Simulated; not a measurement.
Program: an electronic-structure code.

Input:

```yaml
crystal:
  periodic: [false, false, false]
  atoms:
    - { symbol: Si, position_ang: [-0.6545, 0.1663, -0.1679] }
    - { symbol: H, position_ang: [0.1161, -1.4672, -0.6804] }
    - { symbol: H, position_ang: [-1.9687, -0.4521, -0.3139] }
    - { symbol: H, position_ang: [-0.9055, 1.6053, -0.3818] }
    - { symbol: C, position_ang: [0.1972, 0.0774, 1.5251] }
    - { symbol: H, position_ang: [0.6261, -1.1046, -1.4339] }
    - { symbol: O, position_ang: [0.5977, 0.1248, -1.8049] }
    - { symbol: H, position_ang: [-0.2976, 0.7402, 2.2275] }
    - { symbol: H, position_ang: [0.1742, -0.9225, 1.9464] }
    - { symbol: H, position_ang: [1.2368, 0.3829, 1.464] }
    - { symbol: H, position_ang: [0.8783, 0.8495, -2.3801] }
basis:
  gaussian: { orbitals: def2-SVP }
hamiltonian:
  xc: revpbe
neb:
  order_check: false
  images: 9
  f_tol: 0.05
  max_iterations: 60
  final_atoms:
    - { symbol: Si, position_ang: [-0.6545, 0.1663, -0.1679] }
    - { symbol: H, position_ang: [0.1161, -1.4672, -0.6804] }
    - { symbol: H, position_ang: [-1.9687, -0.4521, -0.3139] }
    - { symbol: H, position_ang: [-0.9055, 1.6053, -0.3818] }
    - { symbol: C, position_ang: [0.1972, 0.0774, 1.5251] }
    - { symbol: H, position_ang: [0.6261, -1.1046, -1.4339] }
    - { symbol: O, position_ang: [0.5977, 0.1248, -1.8049] }
    - { symbol: H, position_ang: [-0.2976, 0.7402, 2.2275] }
    - { symbol: H, position_ang: [0.1742, -0.9225, 1.9464] }
    - { symbol: H, position_ang: [1.2368, 0.3829, 1.464] }
    - { symbol: H, position_ang: [0.8783, 0.8495, -2.3801] }
  initial_path:
    images:
      - { positions_ang: [[-0.6545, 0.1663, -0.1679], [0.1161, -1.4672, -0.6804], [-1.9687, -0.4521, -0.3139], [-0.9055, 1.6053, -0.3818], [0.1972, 0.0774, 1.5251], [0.6261, -1.1046, -1.4339], [0.5977, 0.1248, -1.8049], [-0.2976, 0.7402, 2.2275], [0.1742, -0.9225, 1.9464], [1.2368, 0.3829, 1.464], [0.8783, 0.8495, -2.3801]] }
      - { positions_ang: [[-0.6545, 0.1663, -0.1679], [0.1161, -1.4672, -0.6804], [-1.9687, -0.4521, -0.3139], [-0.9055, 1.6053, -0.3818], [0.1972, 0.0774, 1.5251], [0.6261, -1.1046, -1.4339], [0.5977, 0.1248, -1.8049], [-0.2976, 0.7402, 2.2275], [0.1742, -0.9225, 1.9464], [1.2368, 0.3829, 1.464], [0.8783, 0.8495, -2.3801]] }
      - { positions_ang: [[-0.6545, 0.1663, -0.1679], [0.1161, -1.4672, -0.6804], [-1.9687, -0.4521, -0.3139], [-0.9055, 1.6053, -0.3818], [0.1972, 0.0774, 1.5251], [0.6261, -1.1046, -1.4339], [0.5977, 0.1248, -1.8049], [-0.2976, 0.7402, 2.2275], [0.1742, -0.9225, 1.9464], [1.2368, 0.3829, 1.464], [0.8783, 0.8495, -2.3801]] }
      - { positions_ang: [[-0.6545, 0.1663, -0.1679], [0.1161, -1.4672, -0.6804], [-1.9687, -0.4521, -0.3139], [-0.9055, 1.6053, -0.3818], [0.1972, 0.0774, 1.5251], [0.6261, -1.1046, -1.4339], [0.5977, 0.1248, -1.8049], [-0.2976, 0.7402, 2.2275], [0.1742, -0.9225, 1.9464], [1.2368, 0.3829, 1.464], [0.8783, 0.8495, -2.3801]] }
      - { positions_ang: [[-0.6545, 0.1663, -0.1679], [0.1161, -1.4672, -0.6804], [-1.9687, -0.4521, -0.3139], [-0.9055, 1.6053, -0.3818], [0.1972, 0.0774, 1.5251], [0.6261, -1.1046, -1.4339], [0.5977, 0.1248, -1.8049], [-0.2976, 0.7402, 2.2275], [0.1742, -0.9225, 1.9464], [1.2368, 0.3829, 1.464], [0.8783, 0.8495, -2.3801]] }
      - { positions_ang: [[-0.6545, 0.1663, -0.1679], [0.1161, -1.4672, -0.6804], [-1.9687, -0.4521, -0.3139], [-0.9055, 1.6053, -0.3818], [0.1972, 0.0774, 1.5251], [0.6261, -1.1046, -1.4339], [0.5977, 0.1248, -1.8049], [-0.2976, 0.7402, 2.2275], [0.1742, -0.9225, 1.9464], [1.2368, 0.3829, 1.464], [0.8783, 0.8495, -2.3801]] }
      - { positions_ang: [[-0.6545, 0.1663, -0.1679], [0.1161, -1.4672, -0.6804], [-1.9687, -0.4521, -0.3139], [-0.9055, 1.6053, -0.3818], [0.1972, 0.0774, 1.5251], [0.6261, -1.1046, -1.4339], [0.5977, 0.1248, -1.8049], [-0.2976, 0.7402, 2.2275], [0.1742, -0.9225, 1.9464], [1.2368, 0.3829, 1.464], [0.8783, 0.8495, -2.3801]] }
      - { positions_ang: [[-0.6545, 0.1663, -0.1679], [0.1161, -1.4672, -0.6804], [-1.9687, -0.4521, -0.3139], [-0.9055, 1.6053, -0.3818], [0.1972, 0.0774, 1.5251], [0.6261, -1.1046, -1.4339], [0.5977, 0.1248, -1.8049], [-0.2976, 0.7402, 2.2275], [0.1742, -0.9225, 1.9464], [1.2368, 0.3829, 1.464], [0.8783, 0.8495, -2.3801]] }
      - { positions_ang: [[-0.6545, 0.1663, -0.1679], [0.1161, -1.4672, -0.6804], [-1.9687, -0.4521, -0.3139], [-0.9055, 1.6053, -0.3818], [0.1972, 0.0774, 1.5251], [0.6261, -1.1046, -1.4339], [0.5977, 0.1248, -1.8049], [-0.2976, 0.7402, 2.2275], [0.1742, -0.9225, 1.9464], [1.2368, 0.3829, 1.464], [0.8783, 0.8495, -2.3801]] }
      - { positions_ang: [[-0.6545, 0.1663, -0.1679], [0.1161, -1.4672, -0.6804], [-1.9687, -0.4521, -0.3139], [-0.9055, 1.6053, -0.3818], [0.1972, 0.0774, 1.5251], [0.6261, -1.1046, -1.4339], [0.5977, 0.1248, -1.8049], [-0.2976, 0.7402, 2.2275], [0.1742, -0.9225, 1.9464], [1.2368, 0.3829, 1.464], [0.8783, 0.8495, -2.3801]] }
      - { positions_ang: [[-0.6545, 0.1663, -0.1679], [0.1161, -1.4672, -0.6804], [-1.9687, -0.4521, -0.3139], [-0.9055, 1.6053, -0.3818], [0.1972, 0.0774, 1.5251], [0.6261, -1.1046, -1.4339], [0.5977, 0.1248, -1.8049], [-0.2976, 0.7402, 2.2275], [0.1742, -0.9225, 1.9464], [1.2368, 0.3829, 1.464], [0.8783, 0.8495, -2.3801]] }
```

Command:

```bash
$ dft run input.yaml --threads 2 --pin off --max-ram 3072MiB --backend cpu --events-out ev --progress --plain --runs-dir out
```

Task: What happens?

Result: The input was rejected before any iteration.

```
Error: invalid value for `neb.final_atoms`: is identical to crystal.atoms — the two endpoints must differ for a path to exist
```
